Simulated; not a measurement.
Input for the program: U-wB97X-V/def2-TZVPP on CH2 (SMILES [CH2]), 2S+1 = 1, a spin state set in the input, which need not be the lowest, at the other state's geometry.

Input:
```yaml
crystal:
  periodic: [false, false, false]
  atoms:
    - {symbol: C, position_ang: [-0.00036081, 0.10309191, 0.00000000]}
    - {symbol: H, position_ang: [-0.99518589, -0.31276253, 0.00000000]}
    - {symbol: H, position_ang: [0.99735074, -0.30578891, 0.00000000]}
basis:
  gaussian:
    orbitals: def2-TZVPP
hamiltonian:
  xc: {name: wB97X-V}
magnetization: {spin_polarized: true, initial_magnetization: 0}
```

Program output:

```
Functional definition: wB97X-V
[...]
integrals: 0.01 GiB planned
298 factors; their error is unknown
integrals: 0.04 GiB planned
81 factors; integrals over basis functions are off by at most 1.5e-5 eV
mean field: 0.15 GiB planned
mean field evaluation 1: about -1063.8309 eV, gradient 9.9e0 eV
mean field evaluation 2: about -1064.2385 eV, gradient 4.8e0 eV
mean field evaluation 4: about -1064.3432 eV, gradient 9.3e-2 eV
mean field evaluation 8: about -1064.3376 eV, gradient 1.5e-3 eV
mean field evaluation 16: about -1064.9026 eV, gradient 2.8e-2 eV
mean field evaluation 32: about -1064.3376 eV, gradient 5.0e-3 eV
mean field -1064.90081066 eV, -39.1343829760 hartree, gradient 9.8e-6 eV, S^2 0.882810; 4 other end points of the search recorded, 0 dependent functions left out
reference -1064.90081011 eV, -39.1343829558 hartree; 4, 4 occupied and 55, 55 virtual orbitals, 298 factors
Total energy: -1064.90081011 eV, -39.1343829558 hartree
```

Self-consistency was reached. Its determinant has ⟨S²⟩ = 0.88, a mixture of spin states.

Cost: around 7 core-seconds (rough).
